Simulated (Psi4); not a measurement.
# C4H10S (diethyl sulfide) at B3LYP/6-31G(d) (Cartesian functions)

What is the energy change on altering one bond length of C4H10S (diethyl sulfide) at B3LYP/6-31G* (Cartesian functions)? 

The calculation is run with Psi4 1.11.

## 1. The structure to begin with

C4H10S has 15 atoms, charge 0, and is taken as a singlet. As SMILES, `CCSCC`. The coordinates come from a PBE0-D4/def2-TZVP relaxation. This is one conformer, not always the lowest.

Bond lengths: C1–C2 1.515 Å, C2–S3 1.806 Å, S3–C4 1.806 Å, C4–C5 1.515 Å, C1–H6 1.092 Å, C1–H7 1.094 Å, C1–H8 1.092 Å, C2–H9 1.093 Å, C2–H10 1.093 Å, C4–H11 1.093 Å, C4–H12 1.093 Å, C5–H13 1.092 Å, C5–H14 1.092 Å, C5–H15 1.094 Å. Some angles: C1–C2–S3 114.8°, C2–S3–C4 102.2°, S3–C4–C5 114.8°, C1–C2–H9 110.6°, C1–C2–H10 111.2°, S3–C2–H9 103.6°, S3–C2–H10 109.5°, C2–C1–H6 110.9°, C2–C1–H7 110.4°, C2–C1–H8 111.6°.

## 2. A single-point energy at B3LYP/6-31G(d) (Cartesian functions)

The input, input.json:

```json
{
  "schema_name": "qcschema_input",
  "schema_version": 1,
  "molecule": {
    "schema_name": "qcschema_molecule",
    "schema_version": 2,
    "symbols": ["C", "C", "S", "C", "C", "H", "H", "H", "H", "H", "H", "H", "H", "H", "H"],
    "geometry": [-3.72937451, 0.14588686, -0.42556632, -1.71832797, -1.47606508, -1.66088029, 0.44370769, -2.97990913, 0.51003708, 1.97778736, -0.30254515, 1.96890565, 3.49996176, 1.33414664, 0.17876809, -4.80557353, -0.94354025, 0.95657936, -5.03952163, 0.87853368, -1.8464514, -2.904887, 1.7691616, 0.54688674, -2.58079897, -3.06211221, -2.66432486, -0.65044373, -0.40232269, -3.06513577, 0.58033489, 0.81598374, 2.99937331, 3.20724318, -1.16161465, 3.3892238, 4.9093195, 0.21127138, -0.82543237, 2.29488341, 2.24688436, -1.22662123, 4.47468249, 2.83024282, 1.22000719],
    "molecular_charge": 0,
    "molecular_multiplicity": 1,
    "fix_symmetry": "c1",
    "fix_com": true,
    "fix_orientation": true
  },
  "driver": "energy",
  "model": {
    "method": "b3lyp",
    "basis": "6-31G*"
  },
  "keywords": {
    "reference": "rks",
    "puream": false,
    "e_convergence": 1e-09,
    "d_convergence": 1e-08,
    "scf_type": "pk",
    "dft_radial_points": 99,
    "dft_spherical_points": 590,
    "scf_properties": ["LOWDIN_CHARGES", "DIPOLE", "WIBERG_LOWDIN_INDICES"]
  }
}
```

Started as:

```console
$ psi4 --qcschema input.json -n 1 --memory 1600MB
```

stdout:

```text
[...]
  Running in c1 symmetry.
[...]
  Nuclear repulsion =  240.363205614382622
[...]
  Multiplicity = 1
[...]
  Nalpha       = 25
  Nbeta        = 25
[...]
    Number of basis functions: 99
[...]
   @RKS iter   1:  -556.22736968551465   -2.47119e-01   8.93751e-03 DIIS/ADIIS
[...]
   @RKS iter  11:  -556.64094524802022   -9.09495e-13   6.50964e-09 DIIS
[...]
    Orbital Energies [Eh]
    ---------------------
    Doubly Occupied:
       1A    -88.857847     2A    -10.208411     3A    -10.208395
       4A    -10.180475     5A    -10.180471     6A     -7.920023
       7A     -5.885235     8A     -5.881289     9A     -5.874560
      10A     -0.815731    11A     -0.762813    12A     -0.689514
      13A     -0.631057    14A     -0.562061    15A     -0.471681
      16A     -0.460430    17A     -0.421550    18A     -0.416210
      19A     -0.398097    20A     -0.380865    21A     -0.365336
      22A     -0.355542    23A     -0.331874    24A     -0.294687
      25A     -0.213926
[...]
  @RKS Final Energy:  -556.64094524802022
   => Energetics <=
    Nuclear Repulsion Energy =            240.3632056143826219
    One-Electron Energy =               -1238.9320342828079902
    Two-Electron Energy =                 483.2456992684628290
    DFT Exchange-Correlation Energy =     -41.3178158480576698
    Empirical Dispersion Energy =           0.0000000000000000
    VV10 Nonlocal Energy =                  0.0000000000000000
    Total Energy =                       -556.6409452480201026
[...]
 Multipole Moments:
 ------------------------------------------------------------------------------------
     Multipole            Electronic (a.u.)      Nuclear  (a.u.)        Total (a.u.)
 ------------------------------------------------------------------------------------
 L = 1.  Multiply by 2.5417464519 to convert [e a0] to [Debye]
 Dipole X            :         -6.8659634            6.7648415           -0.1011219
 Dipole Y            :         46.9605955          -46.2875187            0.6730768
 Dipole Z            :         -8.1267323            8.0120608           -0.1146714
 Magnitude           :                                                    0.6902228
[...]
```

The result, in JSON:

```text
{
 "driver": "energy",
 "model": {
  "method": "b3lyp",
  "basis": "6-31G*"
 },
 "success": true,
 "return_result": -556.6409452480202,
 "properties": {
  "calcinfo_nbasis": 99,
  "calcinfo_nmo": 99,
  "calcinfo_nalpha": 25,
  "calcinfo_nbeta": 25,
  "calcinfo_natom": 15,
  "nuclear_repulsion_energy": 240.36320561438262,
  "return_energy": -556.6409452480202,
  "scf_one_electron_energy": -1238.932034282808,
  "scf_two_electron_energy": 483.24569926846283,
  "scf_xc_energy": -41.31781584805767,
  "scf_dipole_moment": [-0.10112193458853724, 0.6730767719238955, -0.11467144425866138],
  "scf_total_energy": -556.6409452480202,
  "scf_iterations": 11
 }
}
```

Run time: 32 s. Hardware: 1 thread of Intel Xeon Platinum 8488C (Sapphire Rapids), shared host; peak memory 0.84 GiB.

## 3. The distorted shape at the same level

The input, calc.in:

```
memory 1.6 GB

molecule {
  0 1
  C     -4.33274516     0.63251779    -0.05493812
  C     -1.71832797    -1.47606508    -1.66088029
  S      0.44370769    -2.97990913     0.51003708
  C      1.97778736    -0.30254515     1.96890565
  C      3.49996176     1.33414664     0.17876809
  H     -5.40894419    -0.45690932     1.32720757
  H     -5.64289228     1.36516461    -1.47582319
  H     -3.50825765     2.25579253     0.91751495
  H     -2.58079897    -3.06211221    -2.66432486
  H     -0.65044373    -0.40232269    -3.06513577
  H      0.58033489     0.81598374     2.99937331
  H      3.20724318    -1.16161465     3.38922380
  H      4.90931950     0.21127138    -0.82543237
  H      2.29488341     2.24688436    -1.22662123
  H      4.47468249     2.83024282     1.22000719
  units au
  symmetry c1
  no_reorient
  no_com
}

set {
  basis                6-31G*
  puream               false
  e_convergence        1e-09
  d_convergence        1e-08
  scf_type             pk
  dft_radial_points    99
  dft_spherical_points 590
}

energy_value, wavefunction = energy('b3lyp', return_wfn=True)
oeprop(wavefunction, 'QUADRUPOLE', 'MULLIKEN_CHARGES', 'WIBERG_LOWDIN_INDICES')
print_variables()
```

Started as:

```console
$ psi4 -i calc.in -o calc.out -n 1
```

calc.out (excerpt; [...] marks lines left out):

```text
[...]
  Running in c1 symmetry.
[...]
  Nuclear repulsion =  231.644771618909402
[...]
  Multiplicity = 1
[...]
  Nalpha       = 25
  Nbeta        = 25
[...]
    Number of basis functions: 99
[...]
   @RKS iter   1:  -556.22134977978976   -5.99343e-01   8.41397e-03 DIIS/ADIIS
[...]
   @RKS iter  12:  -556.59221637899952   -1.21645e-11   3.60762e-09 DIIS
[...]
  @RKS Final Energy:  -556.59221637899952
   => Energetics <=
    Nuclear Repulsion Energy =            231.6447716189094024
    One-Electron Energy =               -1221.5432789252572547
    Two-Electron Energy =                 474.5189624031107769
    DFT Exchange-Correlation Energy =     -41.2126714757624981
    Empirical Dispersion Energy =           0.0000000000000000
    VV10 Nonlocal Energy =                  0.0000000000000000
    Total Energy =                       -556.5922163789995238
[...]
 Multipole Moments:
 ------------------------------------------------------------------------------------
     Multipole            Electronic (a.u.)      Nuclear  (a.u.)        Total (a.u.)
 ------------------------------------------------------------------------------------
 L = 1.  Multiply by 2.5417464519 to convert [e a0] to [Debye]
 Dipole X            :         -1.3716990            1.3345056           -0.0371934
 Dipole Y            :         42.5530337          -41.9078403            0.6451934
 Dipole Z            :        -11.4124997           11.3477147           -0.0647850
 Magnitude           :                                                    0.6495037
 L = 2.  Multiply by 1.3450342976 to convert [e a0^2] to [Debye ang]
 Quadrupole XX       :       -399.7168833          370.9745363          -28.7423471
 Quadrupole XY       :        -12.2285310           12.6705097            0.4419786
[...]
  Mulliken Charges: (a.u.)
   Center  Symbol    Alpha    Beta     Spin     Total
[...]
```

Wall time 34 s (1 thread of Intel Xeon Platinum 8488C (Sapphire Rapids), shared host); peak memory 0.82 GiB.

## 4. Outcome

At B3LYP/6-31G* (Cartesian functions):

```
                                                         quantity          value
                                        first shape: total energy  -556.64095 Eh
                                       first shape: dipole moment         1.75 D
                                         first shape: HOMO energy       -5.82 eV
                                         first shape: LUMO energy        1.52 eV
                                       first shape: HOMO–LUMO gap        7.34 eV
                                    distorted shape: total energy  -556.59222 Eh
                                   distorted shape: dipole moment         1.65 D
                                     distorted shape: HOMO energy       -5.78 eV
                                     distorted shape: LUMO energy        0.79 eV
                                   distorted shape: HOMO–LUMO gap        6.57 eV
energy change with the C1–C2 bond stretched from 1.515 to 1.970 Å       1.326 eV
```

What this shows: With the C1–C2 bond stretched from 1.515 to 1.970 Å the energy rises by 1.33 eV (128 kJ/mol). The first shape isn't relaxed at this level, so the change isn't measured from a minimum. Mulliken charges (distorted shape) run from -0.47 on C1 to +0.18 on H9; they depend strongly on the basis.
